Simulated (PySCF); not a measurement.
**PF3 (phosphorus trifluoride): CCSDT/STO-6G**

What is the energy change on altering one bond length of PF3 (phosphorus trifluoride) at CCSDT/STO-6G? Input form: a Python script.

The calculation is run with PySCF 2.14.0.

22 further runs of the same task are left out: 12 that didn't finish, 10 set aside as unsound or not needed.

**1. Starting point**

PF3 has 4 atoms, charge 0, and is taken as a singlet. SMILES: `FP(F)F`. The coordinates come from a PBE0-D4/def2-TZVP relaxation.

Bond lengths: F1–P2 1.572 Å, P2–F3 1.572 Å, P2–F4 1.572 Å. Angles: F1–P2–F3 97.6°, F1–P2–F4 97.6°, F3–P2–F4 97.6°.

**2. A single-point energy at CCSDT/STO-6G**

The input, job.py:

```python
from pyscf import gto, scf, cc

mol = gto.M(
    atom='''
F      1.576787    -1.253266     1.652565
P     -0.562194     0.594508     0.741340
F     -2.006700    -1.316194    -1.014594
F      0.992106     1.975142    -1.379500
''',
    unit='bohr',
    max_memory=1860,
    verbose=3,
    basis='sto-6g',
)

mf = scf.RHF(mol)
mf.conv_tol = 1e-10
mf.kernel()
if not mf.converged:
    mf = mf.newton().run(mf.mo_coeff, mf.mo_occ)

mycc = cc.CCSDT(mf, frozen=8)
mycc.kernel()
e_tot = mycc.e_tot
print(f'total energy: {e_tot:.8f} hartree')
```

Started as:

```console
$ OMP_NUM_THREADS=1 python job.py
```

Output:

```text
converged SCF energy = -636.423969916357
_make_eris_incore_RCCSDT

WARN: A large `blksize` is being used, which may cause large memory consumption
      for storing contraction intermediates. If memory is sufficient, consider using
      `pyscf.cc.rccsdt_highm.RCCSDT` instead.

RCCSDT converged
E(RCCSDT) = -636.5231161565581   E_corr = -0.09914624020126599
E_corr(same-spin) = -0.0144202182672369
E_corr(oppo-spin) = -0.0847260219340291
total energy: -636.52311616 hartree
```

Run time: 2.7 s. Hardware: 1 thread of Arm Neoverse V1, shared host; peak memory 0.11 GiB.

**3. The distorted shape, same level**

The input, input.py:

```python
from pyscf import gto, cc

molecule = gto.M(
    atom='''
F    1.739912  -1.445433   1.260256
P   -0.297500   0.314600   0.392300
F   -1.061900  -0.696500  -0.536900
F    0.525000   1.045200  -0.730000
''',
    spin=0,
    basis='sto-6g',
    max_memory=1860,
    verbose=3,
)

myscf = molecule.RHF()
myscf.conv_tol = 1e-10
myscf.kernel()
if not myscf.converged:
    myscf = myscf.newton().run(myscf.mo_coeff, myscf.mo_occ)

mycc = cc.CCSDT(myscf, frozen=8)
mycc.kernel()
e_tot = mycc.e_tot
print('Final energy', e_tot)
```

Started as:

```console
$ OMP_NUM_THREADS=1 python input.py
```

Output:

```text
converged SCF energy = -636.155565594848
_make_eris_incore_RCCSDT

WARN: A large `blksize` is being used, which may cause large memory consumption
      for storing contraction intermediates. If memory is sufficient, consider using
      `pyscf.cc.rccsdt_highm.RCCSDT` instead.

RCCSDT converged
E(RCCSDT) = -636.4265143360697   E_corr = -0.2709487412214091
E_corr(same-spin) = -0.0142158722144198
E_corr(oppo-spin) = -0.256732869006989
Final energy -636.4265143360697
```

It took 5.4 s on 1 thread of Arm Neoverse V1, shared host; peak memory 0.12 GiB.

**4. Results**

At CCSDT/STO-6G, 8 core orbitals frozen:

| quantity | value |
| --- | --- |
| first shape: total energy | -636.52312 Eh |
| first shape: dipole moment (Hartree–Fock density) | 1.35 D |
| first shape: HOMO energy (Hartree–Fock orbitals) | -8.57 eV |
| first shape: LUMO energy (Hartree–Fock orbitals) | 11.57 eV |
| first shape: HOMO–LUMO gap (Hartree–Fock orbitals) | 20.14 eV |
| first shape: correlation energy (8 core orbitals frozen) | -99.1 mEh |
| first shape: T1 diagnostic | 0.012 |
| distorted shape: total energy | -636.42651 Eh |
| distorted shape: dipole moment (Hartree–Fock density) | 3.10 D |
| distorted shape: HOMO energy (Hartree–Fock orbitals) | -4.76 eV |
| distorted shape: LUMO energy (Hartree–Fock orbitals) | 2.36 eV |
| distorted shape: HOMO–LUMO gap (Hartree–Fock orbitals) | 7.11 eV |
| distorted shape: correlation energy (8 core orbitals frozen) | -270.9 mEh |
| distorted shape: T1 diagnostic | 0.040 |
| energy change with the F1–P2 bond stretched from 1.572 to 2.829 Å | 2.629 eV |

In words: With the F1–P2 bond stretched from 1.572 to 2.829 Å the energy rises by 2.63 eV (61 kcal/mol). The first shape isn't relaxed at this level, so the change isn't measured from a minimum. The minimal basis adds a large error of its own. Mulliken charges (first shape) of the mean-field density run from -0.33 on F1 to +0.98 on P2. The T1 diagnostic (distorted shape) of 0.040 is above the customary mark for such species, so a single reference may not serve. Mulliken charges (distorted shape) of the mean-field density run from -0.28 on F3 to +0.82 on P2.
